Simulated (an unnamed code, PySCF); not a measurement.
# Smallest direct gap on the k points sampled of rock-salt MgSe at several levels of theory

No measured gap is used here.

| level (code) | value (eV) | cell (Å³/atom) |
|---|---|---|
| LDA (unnamed code) | 2.35 | 20.35 |
| PBE (unnamed code) | 2.57 | 20.35 |
| PBEsol+SOC (unnamed code) | [?] | 20.35 |
| RPBE (unnamed code) | 2.73 | 20.35 |
| PBE-D3(BJ) (unnamed code) | 2.71 | 19.94 |
| PBE-D4 (unnamed code) | 2.64 | 20.15 |
| r²SCAN+SOC (unnamed code) | 3.35 | 20.35 |
| r²SCAN-D4 (unnamed code) | [?] | 20.24 |
| LC-ωPBE (unnamed code) | 8.47 | 19.95 |
| Hartree–Fock (unnamed code) | [?] | 20.35 |
| G0W0@Hartree–Fock (PySCF) | [?] | 20.35 |
| G0W0@PBE (unnamed code) | 3.91 | 20.35 |

Q: Complete the blanks.

A: 
- PBEsol+SOC (unnamed code), value (eV): 2.33
- r²SCAN-D4 (unnamed code), value (eV): 3.52
- Hartree–Fock (unnamed code), value (eV): 10.13
- G0W0@Hartree–Fock (PySCF), value (eV): 5.80 ± 0.1

At these levels the smallest gap is indirect and lower: LDA 1.65, PBE 1.82, PBEsol+SOC 1.63, RPBE 1.95, PBE-D3(BJ) 1.85, PBE-D4 1.83, r²SCAN+SOC 2.35, r²SCAN-D4 2.50, LC-ωPBE 7.41, Hartree–Fock 8.64, G0W0@Hartree–Fock 4.82, G0W0@PBE 3.21 eV. Computed values are for a static lattice. Levels without +SOC have no spin–orbit coupling; where heavier elements are present it shifts gaps, mostly down, and can invert bands.  A ± on a computed value is a rough bar: the spread of its extrapolation, a floor set from checks against published values, or a statistical error. Values are at the measured cell; PBE-D3(BJ) at the level's own relaxed cell; PBE-D4 at the level's own relaxed cell; r²SCAN-D4 at the level's own equilibrium cell; LC-ωPBE at the level's own relaxed cell. Cutoffs and k meshes differ between the levels. The unnamed code's density-functional and Hartree–Fock values are scalar-relativistic unless marked +SOC, with PAW data made under PBE.
